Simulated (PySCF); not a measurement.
Geometry:
```json
{"atom": "C1", "x (Å)": "-1.305", "y (Å)": "-0.170", "z (Å)": "-0.271"}
{"atom": "C2", "x (Å)": "-0.013", "y (Å)": "-0.339", "z (Å)": "0.508"}
{"atom": "C3", "x (Å)": "1.176", "y (Å)": "0.295", "z (Å)": "-0.175"}
{"atom": "Cl4", "x (Å)": "0.992", "y (Å)": "2.059", "z (Å)": "-0.307"}
{"atom": "Cl5", "x (Å)": "2.677", "y (Å)": "-0.096", "z (Å)": "0.690"}
{"atom": "H6", "x (Å)": "-2.118", "y (Å)": "-0.697", "z (Å)": "0.230"}
{"atom": "H7", "x (Å)": "-1.216", "y (Å)": "-0.579", "z (Å)": "-1.281"}
{"atom": "H8", "x (Å)": "-1.583", "y (Å)": "0.881", "z (Å)": "-0.357"}
{"atom": "H9", "x (Å)": "-0.100", "y (Å)": "0.085", "z (Å)": "1.511"}
{"atom": "H10", "x (Å)": "0.223", "y (Å)": "-1.400", "z (Å)": "0.627"}
{"atom": "H11", "x (Å)": "1.306", "y (Å)": "-0.068", "z (Å)": "-1.192"}
```

Computational details: PBE0/pcSseg-2 with gauge-including orbitals, structure optimised with PBE0-D3(BJ)/def2-TZVP, in PySCF 2.14.0 with density-fitted response routines (a single conformation, rapidly exchanging positions averaged, no relativistic terms, in vacuum).

Shifts are taken against calculated references (same method and geometry level): ¹³C, ¹H against TMS; HCl for ³⁵Cl.

```
   atoms  nucleus  count  δ (ppm)
      C1      ¹³C      1     14.1
     H11       ¹H      1        ?
  H9/H10       ¹H      2     2.09
H6/H7/H8       ¹H      3     1.06
 Cl4/Cl5     ³⁵Cl      2      266
      C2      ¹³C      1     42.7
      C3      ¹³C      1        ?
```

Q: Fill in the missing shifts.

A: 
- C3: 89.7 ppm, sp3 CH bonded to 2 Cl; 2 electronegative neighbours deshield it
- H11: 5.67 ppm, hydrogen on an sp3 CH bonded to 2 Cl; its carbon carries Cl, hence the downfield position

Carbons that carry Cl, above all several Cl atoms, come out too deshielded, partly because spin–orbit coupling is missing. Shifts are as computed. Against solution values, carbons near 30 ppm lie about +3 ppm off and those near 130 ppm about +9 ppm; carbons on Cl a further +4 ppm. Of 1211 compounds with measured shifts, 218 miss one by over three times the rms of a fit or turn the order of signals round; such compounds aren't used in these exercises.

Run time: the PBE0/pcSseg-2 NMR shielding run behind this (11 atoms in its input) took 18 s on one thread of AMD EPYC 9R45, with a peak memory of 1.2 GiB. The host was shared with other jobs.
